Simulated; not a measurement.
`CC(N)CO` → 3 C• + 9 H• + N• + O•  (atomization)

Isolated molecules relaxed with PBE0-D4/def2-TZVP; ΔE leaves out vibrations. CCSD(T)/CBS adds triple-zeta CCSD(T) − MP2 to the extrapolated MP2 energy (def2 sets, frozen cores). This one scheme is used for every species, atoms too. For atomizations the MP2-based limit and the directly extrapolated one differ by several kJ/mol either way, and by 10 to 25 for some Ge, Se and Sn compounds, so smaller differences from it don't rank the levels. DFT in def2-TZVPP. Open shells (•) are unrestricted, without spin–orbit coupling. Spin–orbit coupling would lower the free atoms: a little for C, O. One conformer a species, not always the lowest.

```csv
species,LC-ωPBE energy (Eh)
`CC(N)CO`,-249.66725
C•,-37.82224
H•,-0.50601
N•,-54.56726
O•,-75.04943
```

(1) Work out ΔE.

(2) What do rigid-rotor, harmonic-oscillator terms from PBE0-D4/def2-TZVP frequencies (298.15 K, 1 bar) make of the CCSD(T)/CBS value? (An estimate is asked.)

Largest T1 diagnostic among the species: 0.010.

Results:

(1) ΔE = 9 × (-0.50601) + 3 × (-37.82224) + (-54.56726) + (-75.04943) − (-249.66725) = 2.02975 Eh = +1273.7 kcal/mol. CCSD(T)/CBS gives +1276.3 kcal/mol.

(2) The program gave: ΔZPE = -79.7 kcal/mol, ΔH = +1212.9 kcal/mol, ΔS = 1503 J/(mol·K), ΔG = +1105.8 kcal/mol. Open shells count their whole term as degenerate.

At CCSD(T), def2-SVP lies −62.8 kcal/mol from the extrapolated value and def2-TZVPP −32.3 kcal/mol: correlation converges slowly with the basis, and small sets miss more of it in the bonded molecule than in its fragments. Leaving LDA and LC-ωPBE aside and taking each functional with its dispersion term where it has one, the values, not all of them listed here, spread over 65.7 kcal/mol, from BHLYP-D4 to PBE-D4. LDA lies +169.4 kcal/mol from PBE without D4, its usual overbinding. In def2-TZVPP, CCSD(T) changes the Hartree–Fock value by +331.0 kcal/mol (the triples alone add +17.6 kcal/mol) and MP2 changes it by +346.4 kcal/mol; breaking electron pairs costs correlation energy, which Hartree–Fock lacks.

Wall times of runs on species here (14 atoms): LC-wPBE/def2-TZVPP single point, 3.1 s; PBE0-D4/def2-TZVPP single point, 3.4 s; BHLYP-D4/def2-TZVPP single point, 3.5 s; CCSD(T)/def2-SVP single point, 9.5 s; PBE0-D4/def2-TZVP vibrational analysis, 3.3 min; CCSD(T)/def2-TZVPP single point, 5.1 min. They ran on 4 threads of Arm Neoverse V2. The hosts were shared, so the times are rough. The program was a development build.
